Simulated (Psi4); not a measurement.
CS, singlet, at a GFN2-xTB geometry. Base run: B3LYP/6-31G* (Psi4 1.11).

Geometry (Å):
```xyz
2

C      0.0000     0.0000    -1.1064
S      0.0000     0.0000     0.4149
```
Charge 0, spin multiplicity 1.
All else is at Psi4's defaults (density fitting, Cartesian functions).
Base energy -436.20855 Eh.

The base run was repeated with changes; each row names its change, and settings that it needs were set with it.

```
change                         ΔE vs base (kcal/mol)  <S^2>  SCF cycles  dipole (D)
-----------------------------  ---------------------  -----  ----------  ----------
base                                           0.000  0.000           8        1.63
charge = 2; multiplicity = 1                   787.6  0.000           9           -
charge = 0; multiplicity = 3                       ?      ?          10           ?
charge = -1; multiplicity = 2                  17.56  0.753           9           -
charge = 1; multiplicity = 2                   262.3  0.794          10           -
reference = unrestricted                       0.000  0.000           8        1.63
charge = 1; multiplicity = 4                   367.3  3.753           9           -
charge = 0; multiplicity = 5                       ?      ?           8           ?
```

Task: Some entries are withheld; supply them.

Result: 
- charge = 0; multiplicity = 3, ΔE vs base (kcal/mol): 78.2
- charge = 0; multiplicity = 3, <S^2>: 2.020
- charge = 0; multiplicity = 3, dipole (D): 0.16
- charge = 0; multiplicity = 5, ΔE vs base (kcal/mol): 166.6
- charge = 0; multiplicity = 5, <S^2>: 6.005
- charge = 0; multiplicity = 5, dipole (D): 0.29

Open shells are given as the SCF converged; they aren't shown to be the lowest states, and a large step between rows can be another state.

All states are at the same geometry, so the differences are vertical. Another spin state of an ion may lie lower. Anions depend strongly on diffuse functions, and one that lies above the neutral species isn't bound at this level. A row whose <S^2> is well above S(S+1) is a mixture of spin states.
